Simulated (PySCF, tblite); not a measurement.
**Complex of bromine monofluoride and methylamine**

A gas-phase complex of bromine monofluoride and methylamine; neutral, singlet. The structure comes from a short search (6 tight-binding starts) and was relaxed by PBE0-D3(BJ)/def2-SVPD; another way of binding may lie lower. Frequencies by PBE0-D3(BJ)/def2-SVPD show no clear imaginary mode.

| part | name | SMILES | atoms | charge | multiplicity |
| --- | --- | --- | --- | --- | --- |
| 1 | bromine monofluoride | FBr | 1–2 | 0 | 1 |
| 2 | methylamine | CN | 3–9 | 0 | 1 |

Coordinates in Å:
```
Br1     1.636   -0.044    0.606
F2      0.513   -0.300   -0.868
C3      4.375    0.568    1.893
N4      3.022    0.276    2.347
H5      4.351    1.470    1.271
H6      4.727   -0.263    1.270
H7      5.076    0.720    2.727
H8      2.618    1.040    2.882
H9      2.972   -0.568    2.911
```

Contacts between parts, classed by geometry: Br1···N4 2.248 Å (short halogen bond, 179°).

Deforming the relaxed parts to their shape here costs 3.4 kcal/mol, which the interaction energies leave out.

Interaction energies are complex less parts, with the parts frozen as they stand in it; counterpoise-corrected, in kcal/mol (PySCF).

**Question.** Give the interaction energy at each level run.

**Answer.** 
```csv
level,interaction,superposition error removed
wB97M-D3(BJ)/def2-TZVPD,-20.46,-0.40
PBE0-D3(BJ)/def2-TZVPD,-25.47,-0.42
```

**Question.** What holds them together? Decompose the wB97M-D3(BJ)/def2-TZVPD energy: frozen parts, their antisymmetrised product, then relaxation.

**Answer.** electrostatic -57.5, Pauli repulsion +79.9, orbital relaxation -41.4, dispersion correction -1.9 kcal/mol, which sum to the value before the counterpoise correction; the Pauli term holds the exchange-correlation of the frozen density too. Of the attraction, 57 % is electrostatic, 41 % is orbital relaxation, 2 % is dispersion correction.

The parts were also relaxed and run alone, at the levels used for the complex: shieldings by PBE0/pcSseg-2; core levels by delta-SCF with SCAN, pcX-2 on the ionised atom and pcseg-1 elsewhere, spin-free X2C.

Values alone: F2–Br1 bond (Å): 1.776; shielding of Br1 (ppm): -1243.1; shielding of N4 (ppm): 244.4; shielding of F2 (ppm): 807.6; F2 1s core level (eV): 693.36; C3 1s core level (eV): 291.56; N4 1s core level (eV): 405.10.

**Question.** How do these values change when the complex forms?

**Answer.** 
| property | alone | in the complex | change |
| --- | --- | --- | --- |
| F2–Br1 bond (Å) | 1.776 | 1.871 | +0.094 |
| shielding of Br1 (ppm) | -1243.1 | 583.6 | +1826.6 |
| shielding of N4 (ppm) | 244.4 | 217.0 | -27.4 |
| shielding of F2 (ppm) | 807.6 | 408.7 | -398.9 |
| F2 1s core level (eV) | 693.36 | 689.12 | -4.24 |
| C3 1s core level (eV) | 291.56 | 292.71 | +1.15 |
| N4 1s core level (eV) | 405.10 | 406.90 | +1.80 |

Shieldings and excitations lack spin-orbit coupling, which matters at and next to atoms heavier than Zn.

Run times: 6 timed runs behind this (inputs of 9 atoms) took 8 s to 6.8 min of wall time each (median 26 s), on one thread of Intel Xeon 6975P-C. For example: PBE0/pcSseg-2 NMR shielding in PySCF, 34 s. The hosts were shared with other jobs, which can slow a run.
